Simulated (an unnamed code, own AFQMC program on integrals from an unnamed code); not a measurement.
## Where AFQMC and coupled cluster stand for ZrF⁺, triplet

```xyz
2

Zr    0.0000    0.0000    0.0000
F     0.0000    0.0000    1.8888
```

Basis def2-SVP with its core potentials. Noble-gas cores (and the filled d shells of Ga–Kr and In–Xe) are frozen. Integrals, coupled cluster, full CI and functionals: unnamed code; the random walks run on the same integrals in our own AFQMC program. The CISD trial takes its coefficients from CCSD amplitudes. Released means that phaseless walkers are propagated on without the constraint, phases kept. Uncertainties: one standard error, sampling alone. No spin–orbit coupling. The metal's outer-core s and p shells are frozen, which shifts wave-function levels against functionals.

Determinant: UHF, the one that the program's search chose, which needn't be the lowest solution. The geometry is a PBE0/def2-TZVP stationary point of this or a neighbouring charge and spin state.

No full CI on the walks' own integrals is used here; CCSDT(Q) serves as the reference and is uncertain by about the last step of the cluster series.

Cautions: no spin-orbit coupling; outer-core shells of the metal frozen; lower spins were not checked.

* T1 diagnostic: 0.0269
* weight of the determinant in the CISD state: 0.929
* ⟨S²⟩ of the determinant: 2.005
* size of the correlated space: 10 electrons in 40 orbitals

Reference: CCSDT(Q), correlation energy -6.435 eV. The released energy is read at 3.00 1/Eh, later times being too noisy (meV from the phaseless value at times in 1/Eh: -3 ± 4 at 0.60, -1 ± 4 at 1.20, -7 ± 8 at 2.00, -11 ± 6 at 3.00, -24 ± 9 at 4.20).

| level | E − E(reference) (meV) | share of correlation (%) |
| --- | --- | --- |
| HF | 6434.7 | 0.00 |
| MP2 | 204.9 | 96.82 |
| CCSD | 212.8 | 96.69 |
| CCSD(T) | 31.3 | 99.51 |
| CCSDT | 21.9 | 99.66 |
| ph-AFQMC/HF | -194.3 ± 31.3 | 103.02 |
| ph-AFQMC/CISD | 18.2 ± 4.6 | 99.72 |
| released AFQMC | 7.2 ± 6.3 | 99.89 |

A walk keeps the symmetry of its determinant, which the program's search chose and which needn't be the lowest solution, so a lower state of the same spin and another symmetry isn't excluded. Released energies are given only where the last usable release times agree within the noise; a slower fall can still hide under it.

Wall time of the runs with 2 atoms in the input: CCSD(T)/def2-SVP in the unnamed code, 15 s on one NVIDIA H100 GPU, with one thread; CCSDT(Q)/def2-SVP in the unnamed code, 20 s on one NVIDIA H100 GPU, with one thread. They ran on one NVIDIA H100 GPU, with AMD EPYC 7R13 (Zen 3). The hosts and some GPUs were shared, and the unnamed code was a development build.
